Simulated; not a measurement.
What a trial cell of TlPt3 relaxes into

Theory: DFT PBE, scalar-relativistic, plane waves, PAW. Cutoff 420 eV, Γ-centred k mesh, Gaussian smearing, no spin polarisation in the final step.

The start puts TlPt3 on the Li3N structure type (P6/mmm, No. 191), with Tl in place of N, Pt in place of Li, at a guessed volume.

```xyz
4
Lattice="4.4065 0.0000 0.0000 -2.2032 3.8161 0.0000 0.0000 0.0000 4.6506" Properties=species:S:1:pos:R:3 pbc="T T T"
Tl    0.0000    0.0000    0.0000
Pt    0.0000    0.0000    2.3253
Pt    0.0000    2.5441    0.0000
Pt    2.2032    1.2720    0.0000
```

Steps on the 6×6×4 mesh (4 atoms). 7 of 8 steps are shown, and the free energy counts from the last. Trial steps that were taken back and renewals of the plane-wave basis can be among the rows.

```tsv
step	ΔF (meV/atom)	V (Å³/atom)	P (GPa)
1	621.2	19.55	44.50
2	146.4	22.18	16.04
3	25.8	24.02	4.93
4	6.1	25.33	-0.40
6	0.2	25.21	0.42
7	0.0	25.33	0.05
8	0.0	25.33	0.05
```

A final relaxation ran on a 12×12×10 mesh. The relaxed crystal, P6/mmm (No. 191):

```cif
data_structure
_symmetry_space_group_name_H-M 'P6/mmm'
_symmetry_Int_Tables_number 191
_cell_length_a 4.7346
_cell_length_b 4.7346
_cell_length_c 5.2222
_cell_angle_alpha 90.000
_cell_angle_beta 90.000
_cell_angle_gamma 120.000
_cell_volume 101.38
loop_
_atom_site_label
_atom_site_type_symbol
_atom_site_symmetry_multiplicity
_atom_site_Wyckoff_symbol
_atom_site_fract_x
_atom_site_fract_y
_atom_site_fract_z
_atom_site_occupancy
Tl1 Tl 1 a 0.00000 0.00000 0.00000 1
Pt1 Pt 1 b 0.00000 0.00000 0.50000 1
Pt2 Pt 2 c 0.33333 0.66667 0.00000 1
```

```
Volume per atom          : 25.34 Å³
Density                  : 12.93 g/cm³
Energy over the elements : 1.11 eV/atom
Gap on the 12×12×10 mesh : 0 eV (a metal)
```

Formation energies are uncorrected and refer to the elements' standard structures at the same level.

The final run used a 12×12×10 mesh on its 4-atom cell and 0.10 eV smearing. For metals, differences of a few meV/atom aren't resolved. Spin–orbit coupling is left out.

A structure relaxed within its symmetry needn't be a true minimum.

Cost: 3 runs of about 1 core-minutes in all, on Intel Xeon 6975P-C (Granite Rapids) (shared hosts).